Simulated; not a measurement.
Input file:

```yaml
crystal:
  periodic: [false, false, false]
  atoms:
    - {symbol: Ge, position_ang: [0.000000, 0.009571, 1.694145]}
    - {symbol: O, position_ang: [0.000000, -0.441603, -0.007946]}
    - {symbol: Ge, position_ang: [0.000000, 0.066305, -1.720390]}
    - {symbol: H, position_ang: [0.000000, 1.541486, 2.017516]}
basis:
  gaussian: {orbitals: cc-pVDZ, point_charges: [{charge: -1.00, position_ang: [4.334, 0.027, 0.735]}]}
magnetization: {spin_polarized: true, initial_magnetization: 5}
hamiltonian: {xc: hf}
accuracy: high
scf: {lower_state_search: off}
output: {orbitals: {seedname: orbitals}}
```

```sh
$ dft run in.yaml --threads 1 --pin off --events-out ev --progress --plain --max-ram 2393MiB
```

**Question.** Roughly how long does this take on 1 thread of Arm Neoverse V1, shared host, and how much host memory?

**Answer.** 3.5 s wall and 0.25 GiB.

```
these checks for a lower state are left out or cut short: stability, starts, cluster_reference, orbital_swaps, neighbouring_geometries, increment
1496 factors; integrals over basis functions are off by at most 4.4e-9 eV
mean field evaluation 1: about -114991.3758 eV, gradient 1.6e1 eV
mean field evaluation 2: about -114991.3959 eV, gradient 1.6e1 eV
mean field evaluation 4: about -114993.5602 eV, gradient 4.4e0 eV
mean field evaluation 8: about -114993.9668 eV, gradient 3.0e-1 eV
mean field evaluation 16: about -114993.9722 eV, gradient 2.5e-8 eV
mean field -114993.97216355 eV, -4225.9505312966 hartree, gradient 2.5e-8 eV, S^2 8.765493; 0 other end points of the search recorded, 0 dependent functions left out
reference -114993.97216355 eV, -4225.9505312966 hartree; 39, 34 occupied and 34, 39 virtual orbitals, 1496 factors
Total energy: -114993.97216355 eV, -4225.9505312966 hartree
Checks for a lower state left out: stability, starts, cluster_reference, orbital_swaps, neighbouring_geometries, increment
```
